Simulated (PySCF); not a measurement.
The numbers are results of B3LYP-D3(BJ)/def2-TZVP (PySCF), not measurements. All species are isolated molecules in the gas phase. One relaxed conformer stands for a flexible species; it need not be the lowest. B3LYP has the VWN-RPA correlation part, as in Gaussian. Delta-SCF ions had no search for a lower state. Excitations are Tamm–Dancoff values on a coarser integration grid. The basis has no diffuse functions, so Rydberg states are missing or too high.

Reference species (SMILES): `C=O` (neutral, multiplicity 1).

```yaml
vertical ionisation energy (Delta-SCF): 10.87 eV
T1 excitation (TDA): 3.36 eV
S1 excitation (TDA): 4.04 eV
```

After one change: the vertical ionisation energy (Delta-SCF) falls by 1.20 eV; the T1 excitation (TDA) rises by 0.30 eV; the S1 excitation (TDA) increases by 0.24 eV.

Q: Which change was made? The new species is one of these.
A) `COC=O` (C–O–C–O torsion 0°)
B) `CC#CC=O`
C) `C[S@](=O)C=O` (O–S–C–O torsion 170°)
D) `CC(C)C=O` (C–C–C–O torsion 119°)

A: D, `CC(C)C=O` (C–C–C–O torsion 119°)
